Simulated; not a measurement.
**Which isomer of C4H5FN+ gives these data?**

These gas-phase data were calculated for one isomer of C4H5FN+ at PBE-D3(BJ)/def2-SVP (harmonic, unscaled wavenumbers; equilibrium rotational constants with average atomic masses):

```
rotational constants            : 7.837, 2.178, 1.741 GHz
all wavenumbers above 1500 cm⁻¹ : 3118, 3030, 2960, 2949, 2913, 1857
```

Candidates:

(1) `C[c+]1nc1CF`, a singlet
(2) `C#[N+]CC(=C)F`, a singlet

**Question.** Which structure fits?

**Answer.** Candidate (1). No mode falls between 2050 and 2420 cm⁻¹, where the C≡N stretch of (2) would stand.

The same quantities for all candidates:

```tsv
	rotational constants (GHz)	wavenumbers above 1500 cm⁻¹	E above the lowest, PBE-D3(BJ)/def2-SVP (kcal/mol)
(1)	7.837, 2.178, 1.741	3118, 3030, 2960, 2949, 2913, 1857	15.4
(2)	7.307, 2.381, 2.05	3307, 3223, 3114, 3069, 2979, 2263, 1702	0.0
```

Harmonic stretches to hydrogen usually lie a few per cent above observed fundamentals. Each candidate is one conformer. Programs: an electronic-structure code.

Run times: 4 timed runs behind this (inputs of 11 atoms) took 13 to 85 s of wall time each, on 2 threads of Arm Neoverse V1. Launch command: `dft run input.yaml --threads 2 --pin off --max-ram 4350MiB --events-out events.jsonl --progress --plain --runs-dir runs`. The hosts were shared with other jobs. The program was a development build.
